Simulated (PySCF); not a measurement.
Gas-phase reaction: 2 CHF₃ + C₄H₆ (cyclic) → 2 CH₂CF₂ + 2 CH₂F

Energies from PySCF, thermal terms from the rigid-rotor harmonic-oscillator model, ideal gas at 1 bar. † marks an energy on the PBE0/def2-TZVP geometry and frequencies; other levels use their own. MP2 freezes the core. Open shells (unrestricted): CH₂F (multiplicity 2); the rest are closed-shell singlets. CH₂F: computed as isolated molecules; such fragments, hydroxides, amides, oligomers or adducts are transient or little studied in the gas. MP2 isn't extrapolated to the basis-set limit; its ΔH°(298 K) is 512.6 kJ in def2-SVP and 501.1 kJ in def2-TZVPP. The harmonic model lacks anharmonicity and excited electronic states, which grow with temperature; levels with a mode under 35 cm⁻¹ are left out.

ΔH° and ΔS° at 298 K: MP2/def2-SVP† 513 kJ, 221 J/K; PBE/def2-SVP 461 kJ, 222 J/K; PBE/def2-TZVP† 434 kJ, 221 J/K; PBE0/def2-QZVP† 448 kJ, 221 J/K.

With the heat capacities included, give log10 K (1 bar) at 500, 800, 1800, 2000, 2500 K from MP2/def2-SVP†, PBE/def2-SVP, PBE/def2-TZVP†, PBE0/def2-QZVP†.


```
T (K)  MP2/def2-SVP†  PBE/def2-SVP  PBE/def2-TZVP†  PBE0/def2-QZVP†
-----  -------------  ------------  --------------  ---------------
500            -41.9         -36.4           -33.6            -35.2
800            -21.5         -18.2           -16.4            -17.4
1800            -2.8          -1.3            -0.5             -1.0
2000            -1.4           0.0             0.7              0.3
2500             1.3           2.3             2.9              2.6
```
